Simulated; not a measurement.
Input for the program: R-CCSD(T)/cc-pVDZ on H2O2 (SMILES OO), a point of a torsion scan.

Input:
```yaml
crystal:
  periodic: [false, false, false]
  atoms:
    - {symbol: O, position_ang: [-0.65270207, 0.39361664, 0.28117072]}
    - {symbol: O, position_ang: [0.65124819, 0.37315190, -0.28039143]}
    - {symbol: H, position_ang: [-1.07170491, -0.36660451, -0.14240280]}
    - {symbol: H, position_ang: [0.95604236, 1.27676646, -0.12714273]}
basis:
  gaussian:
    orbitals: cc-pVDZ
magnetization: {spin_polarized: false}
correlation: {method: ccsd_t, electrons: outside_noble_gas}
scf: {lower_state_search: off}
```

Predict the final total energy.

-151.1907 hartree (reference determinant -150.7844, T1 diagnostic 0.009).
